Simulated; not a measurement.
The input, for the program:

```yaml
crystal:
  periodic: [false, false, false]
  atoms:
    - {symbol: C, position_ang: [0.000000, -0.455922, 1.539155]}
    - {symbol: Si, position_ang: [0.000000, 0.398384, -0.014871]}
    - {symbol: C, position_ang: [0.000000, -0.475649, -1.504382]}
basis:
  gaussian: {orbitals: cc-pVDZ}
magnetization: {spin_polarized: false}
correlation: {method: bccd, electrons: outside_noble_gas, diis_vectors: 2}
accuracy: high
output: {forces: true}
```

```sh
$ dft run in.yaml --threads 1 --pin off --events-out ev --progress --plain --max-ram 2393MiB
```

The program prints:

```
960 factors; integrals over basis functions are off by at most 2.9e-9 eV
mean field evaluation 1: about -9909.8387 eV, gradient 1.2e1 eV
mean field evaluation 2: about -9909.8516 eV, gradient 1.2e1 eV
mean field evaluation 4: about -9910.9301 eV, gradient 6.0e0 eV
mean field evaluation 8: about -9911.6007 eV, gradient 5.1e-1 eV
mean field evaluation 16: about -9911.6092 eV, gradient 4.5e-2 eV
mean field evaluation 32: about -9911.6320 eV, gradient 7.4e-2 eV
mean field evaluation 64: about -9911.6088 eV, gradient 5.1e-2 eV
mean field evaluation 96: about -9911.6160 eV, gradient 3.4e-1 eV
mean field evaluation 128: about -9911.6330 eV, gradient 3.1e-4 eV
mean field evaluation 160: about -9911.3409 eV, gradient 6.2e0 eV
...
mean field -9911.63303895 eV, -364.2457958354 hartree, gradient 3.3e-8 eV, S^2 0.000000; 18 other end points of the search recorded, 0 dependent functions left out; unrestricted orbitals would lower it
determinant -9911.63303895 eV, -364.2457958354 hartree, with singles and doubles -9921.72827212 eV, -364.6167888114 hartree
determinant -9911.63184128 eV, -364.2457518217 hartree, with singles and doubles -9921.72741833 eV, -364.6167574353 hartree
determinant -9911.61375055 eV, -364.2450869996 hartree, with singles and doubles -9921.72260836 eV, -364.6165806720 hartree
determinant -9911.60878669 eV, -364.2449045812 hartree, with singles and doubles -9921.72627567 eV, -364.6167154434 hartree
determinant -9908.81061447 eV, -364.1420736488 hartree, with singles and doubles -9917.99502863 eV, -364.4795946438 hartree
determinant -9908.35991762 eV, -364.1255108449 hartree, with singles and doubles -9917.14815729 eV, -364.4484726959 hartree
determinant -9911.63303895 eV, -364.2457958354 hartree, with singles and doubles -9921.83127944 eV, -364.6205742608 hartree
determinant -9911.63184128 eV, -364.2457518217 hartree, with singles and doubles -9921.82971092 eV, -364.6205166185 hartree
determinant -9911.61375055 eV, -364.2450869996 hartree, with singles and doubles -9921.81764157 eV, -364.6200730781 hartree
determinant -9911.60878669 eV, -364.2449045812 hartree, with singles and doubles -9921.80189057 eV, -364.6194942396 hartree
...
unrestricted determinant -9914.50486476 eV, -364.3513334871 hartree, S^2 2.8461
7 core orbitals not correlated: weight in the atoms' cores, before any rotation towards them, 1.000 or more for the frozen orbitals, at most 0.000 for the correlated occupied ones
reference -9911.63303895 eV, -364.2457958354 hartree; 6, 6 occupied and 33, 33 virtual orbitals, 960 factors
second order -8.97643880 eV of doubles, -0.00000000 eV of singles
...
cycle  64  -9.86331485 eV  change   -1.2e-8 eV  update   3.6e-9
cycle  65  -9.86331484 eV  change    1.6e-8 eV  update   3.3e-9
cycle  66  -9.86331484 eV  change   -9.3e-9 eV  update   1.5e-9
cycle  67  -9.86331484 eV  change    3.5e-9 eV  update   1.3e-9
cycle  68  -9.86331484 eV  change    2.7e-9 eV  update  9.4e-10
cycle  69  -9.86331484 eV  change   -2.7e-9 eV  update  8.2e-10
cycle  70  -9.86331484 eV  change    3.2e-9 eV  update  6.3e-10
cycle  71  -9.86331484 eV  change   -1.7e-9 eV  update  5.3e-10
cycle  72  -9.86331484 eV  change  -3.1e-10 eV  update  4.7e-10
WARN: the results are in doubt because among natural orbitals full CI differs from the method by -0.763 eV
the calculation of the forces begins
mean field evaluation 1088: about -9911.6154 eV, gradient 1.3e-1 eV
Total energy: -9921.49635379 eV, -364.6082659702 hartree
Atom 0 at     0.000000    -0.455922     1.539155 Å, force     0.000000    -0.280947    -0.271287 eV/Å
Atom 1 at     0.000000     0.398384    -0.014871 Å, force    -0.000000     1.302099     1.246830 eV/Å
Atom 2 at     0.000000    -0.475649    -1.504382 Å, force     0.000000    -1.021152    -0.975543 eV/Å
Dipole moment:     0.000005     0.393081     0.025326 e Å
In doubt: among natural orbitals full CI differs from the method by -0.763 eV
```

Forces (eV/Å):
```
C    0.000 -0.281 -0.271
Si   0.000  1.302  1.247
C    0.000 -1.021 -0.976
```

The singles that turn the determinant into the Brueckner one have T1 = 0.139.

Ran on 1 thread of Arm Neoverse N1, shared host: 30 s wall, 0.18 GiB peak host memory.
